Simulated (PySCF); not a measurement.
Gas-phase reaction: 3 (CH₃)₂SiCl₂ + 2 C₃H₄ (propyne) → 2 H₂CSiH₂ + Si(CH₃)₄ + 3 t-C₂H₂Cl₂

Energies from PySCF (xtb for GFN2), thermal terms from the rigid-rotor harmonic-oscillator model, ideal gas at 1 bar. † marks an energy on the PBE0/def2-TZVP geometry and frequencies; other levels use their own. MP2 freezes the core. 6-31G* has spherical d functions here. All species are closed-shell singlets. B3LYP is the form with VWN-RPA correlation. H₂CSiH₂: computed as isolated molecules; such fragments, hydroxides, amides, oligomers or adducts are transient or little studied in the gas. MP2 isn't extrapolated to the basis-set limit; its ΔH°(298 K) is 1212.1 kJ in def2-SVP and 1244.8 kJ in def2-TZVPP. The harmonic model lacks anharmonicity and excited electronic states, which grow with temperature; levels with a mode under 35 cm⁻¹ are left out. Internal rotation in (CH₃)₂SiCl₂, Si(CH₃)₄ is treated as a harmonic vibration of one conformer, which makes the entropy rough.

ΔH° and ΔS° at 298 K: B3LYP/6-31G* 1106 kJ, 146 J/K; B3LYP/def2-TZVP† 1137 kJ, 145 J/K; BLYP/def2-TZVP† 1073 kJ, 145 J/K; GFN2-xTB 871 kJ, 127 J/K; MP2/def2-TZVPP† 1245 kJ, 145 J/K; PBE0/def2-SVP† 1164 kJ, 145 J/K.

**Question.** With the heat capacities included, give log10 K (1 bar) at 500, 800, 1000, 2000, 2500 K from B3LYP/6-31G*, B3LYP/def2-TZVP†, BLYP/def2-TZVP†, GFN2-xTB, MP2/def2-TZVPP†, PBE0/def2-SVP†.

**Answer.** 
| T (K) | B3LYP/6-31G* | B3LYP/def2-TZVP† | BLYP/def2-TZVP† | GFN2-xTB | MP2/def2-TZVPP† | PBE0/def2-SVP† |
|---|---|---|---|---|---|---|
| 500 | -107.9 | -111.3 | -104.6 | -84.4 | -122.6 | -114.2 |
| 800 | -64.7 | -66.9 | -62.7 | -50.2 | -73.9 | -68.7 |
| 1000 | -50.3 | -52.1 | -48.7 | -38.8 | -57.7 | -53.5 |
| 2000 | -21.5 | -22.5 | -20.8 | -16.0 | -25.3 | -23.2 |
| 2500 | -15.8 | -16.6 | -15.3 | -11.5 | -18.9 | -17.2 |
